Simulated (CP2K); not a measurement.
**GFN1-xTB run of CH5NSi (SMILES C[Si]N)**

Aim: the vertical ionisation energy of CH5NSi at GFN1-xTB, from 2 runs. 

The results are computed with CP2K 2026.2.

2 further runs of the same task are left out: 2 set aside as unsound or not needed. Runs told in other sessions of the task aren't counted.

## 1. The structure to begin with

CH5NSi: 8 atoms, total charge 0, spin state singlet. SMILES: `C[Si]N`. The coordinates come from a PBE0-D4/def2-TZVP relaxation. This is one conformer, not always the lowest.

Bond lengths: C1–Si2 1.904 Å, Si2–N3 1.709 Å, C1–H4 1.094 Å, C1–H5 1.094 Å, C1–H6 1.098 Å, N3–H7 1.008 Å, N3–H8 1.010 Å. Angles: C1–Si2–N3 98.7°, Si2–C1–H4 115.0°, Si2–C1–H5 110.7°, Si2–C1–H6 107.9°, Si2–N3–H7 121.7°, Si2–N3–H8 126.1°, H4–C1–H5 108.8°, H4–C1–H6 108.0°, H5–C1–H6 106.1°, H7–N3–H8 112.1°.

## 2. A single-point energy at GFN1-xTB

Input file molecule.xyz:

```xyz
8

C     -0.660000     0.824700    -0.552100
Si     0.963800     0.653800     0.427700
N      0.932200    -1.034400     0.690700
H     -1.026400    -0.101800    -1.004300
H     -0.562500     1.583400    -1.334100
H     -1.431400     1.195000     0.135900
H      1.651200    -1.501900     1.220100
H      0.225200    -1.675700     0.360300
```

Input file qs.inp:

```
&GLOBAL
   PROJECT qs
   RUN_TYPE ENERGY
   PRINT_LEVEL MEDIUM
&END GLOBAL

&FORCE_EVAL
   METHOD QS
   &DFT
      &QS
         METHOD XTB
         EPS_DEFAULT 1.0E-10
         &XTB
            GFN_TYPE 1
            CHECK_ATOMIC_CHARGES F
         &END XTB
      &END QS
      # cluster boundary conditions
      &POISSON
         PERIODIC NONE
         POISSON_SOLVER ANALYTIC
      &END POISSON
      # SCF settings
      &SCF
         SCF_GUESS ATOMIC
         EPS_SCF 1.0E-06
         MAX_SCF 30
         &OT
            MINIMIZER DIIS
            PRECONDITIONER FULL_ALL
         &END OT
         &OUTER_SCF
            EPS_SCF 1.0E-06
            MAX_SCF 5
         &END OUTER_SCF
      &END SCF
      &PRINT
         &MOMENTS
            PERIODIC F
            REFERENCE COM
            MAX_MOMENT 1
         &END MOMENTS
         &MO_CUBES
            NLUMO 3
            NHOMO -1
            WRITE_CUBE F
         &END MO_CUBES
         &HIRSHFELD OFF
         &END HIRSHFELD
      &END PRINT
   &END DFT
   # atoms, cell and kinds
   &SUBSYS
      # vacuum box
      &CELL
         ABC 19.1 19.3 18.6
         PERIODIC NONE
      &END CELL
      &TOPOLOGY
         COORD_FILE_NAME molecule.xyz
         COORD_FILE_FORMAT XYZ
         &CENTER_COORDINATES
         &END CENTER_COORDINATES
      &END TOPOLOGY
   &END SUBSYS
&END FORCE_EVAL
```

Started as:

```bash
$ OMP_NUM_THREADS=1 cp2k.psmp -i qs.inp -o qs.out
```

Standard output, shortened:

```text
CP2K| version string:                                       CP2K version 2026.2
[...]
 GLOBAL| Method name                                                        CP2K
[...]
 GLOBAL| Run type                                                         ENERGY
[...]
                             - Atoms:                                          8
[...]
                             - Spherical basis functions:                     27
[...]
 Number of electrons:                                                         18
[...]
     1 OT DIIS     0.15E+00    0.0     0.05150002        -9.8003512617 -9.80E+00
[...]
     9 OT DIIS     0.15E+00    0.0     0.00000030        -9.8328438498 -1.92E-10
  *** SCF run converged in     9 steps ***
[...]
 TB_DIPOLE| Moment [Debye]          0.76169450      -0.44899855       0.56863239
 TB_DIPOLE| Derivative [a.u.]       0.00000000       0.00000000       0.00000000
[...]
 ENERGY| Total FORCE_EVAL ( QS ) energy [hartree]             -9.832843849818529
[...]
```

It took 0.46 s on 1 thread of Arm Neoverse V1, shared host.

## 3. The doublet cation

molecule.xyz is that of step 2.

Input file gas.inp:

```
&FORCE_EVAL
 METHOD QS
 &DFT
  CHARGE 1
  MULTIPLICITY 2
  UKS T
  &QS
   METHOD XTB
   EPS_DEFAULT 1.0E-10
   &XTB
    GFN_TYPE 1
    CHECK_ATOMIC_CHARGES F
   &END XTB
  &END QS
  &POISSON
   PERIODIC NONE
   POISSON_SOLVER ANALYTIC
  &END POISSON
  &SCF
   SCF_GUESS ATOMIC
   EPS_SCF 1.0E-06
   MAX_SCF 30
   &OT
    MINIMIZER DIIS
    PRECONDITIONER FULL_ALL
   &END OT
   &OUTER_SCF
    EPS_SCF 1.0E-06
    MAX_SCF 5
   &END OUTER_SCF
  &END SCF
  &PRINT
   &MOMENTS
    PERIODIC F
    REFERENCE COM
    MAX_MOMENT 1
   &END MOMENTS
   &MO_CUBES
    NLUMO 3
    NHOMO -1
    WRITE_CUBE F
   &END MO_CUBES
   &HIRSHFELD OFF
   &END HIRSHFELD
  &END PRINT
 &END DFT
 &SUBSYS
  &CELL
   ABC 19.1 19.3 18.6
   PERIODIC NONE
  &END CELL
  &TOPOLOGY
   COORD_FILE_NAME molecule.xyz
   COORD_FILE_FORMAT XYZ
   &CENTER_COORDINATES
   &END CENTER_COORDINATES
  &END TOPOLOGY
 &END SUBSYS
&END FORCE_EVAL
&GLOBAL
 PROJECT gas
 RUN_TYPE ENERGY
 PRINT_LEVEL MEDIUM
&END GLOBAL
```

Started as:

```bash
$ OMP_NUM_THREADS=1 cp2k.psmp gas.inp > gas.out
```

Standard output, shortened:

```text
CP2K| version string:                                       CP2K version 2026.2
[...]
 GLOBAL| Method name                                                        CP2K
[...]
 GLOBAL| Run type                                                         ENERGY
[...]
                             - Atoms:                                          8
[...]
                             - Spherical basis functions:                     27
[...]
 Number of electrons:                                                          9
[...]
     1 OT DIIS     0.15E+00    0.0     0.06018976        -9.2934433163 -9.29E+00
[...]
    13 OT DIIS     0.15E+00    0.0     0.00000076        -9.3642279900 -4.22E-10
  *** SCF run converged in    13 steps ***
[...]
 TB_DIPOLE| Moment [Debye]         -0.24513464       0.03215104      -0.07604169
 TB_DIPOLE| Derivative [a.u.]       0.00000000       0.00000000       0.00000000
[...]
 ENERGY| Total FORCE_EVAL ( QS ) energy [hartree]             -9.364227990030997
[...]
```

It took 0.62 s on 1 thread of Arm Neoverse V1, shared host.

## 4. What came out

At GFN1-xTB:

| quantity | value |
| --- | --- |
| singlet CH5NSi: total energy | -9.83284 Eh |
| singlet CH5NSi: dipole moment (from atomic charges alone) | 1.05 D |
| singlet CH5NSi: HOMO energy | -9.51 eV |
| singlet CH5NSi: dispersion energy | -5.47 kJ/mol |
| doublet cation: total energy | -9.36423 Eh |
| doublet cation: HOMO energy (highest over α and β) | -16.10 eV |
| doublet cation: dispersion energy | -5.47 kJ/mol |
| vertical ionisation energy (to the doublet cation) | 12.752 eV |

In words: The vertical ionisation energy comes to 12.75 eV (294 kcal/mol). No empirical shift is applied, and without it xTB methods put this difference several eV too high. The dipole (singlet CH5NSi) comes from point charges on the atoms alone, without atomic dipoles, so it is partial.
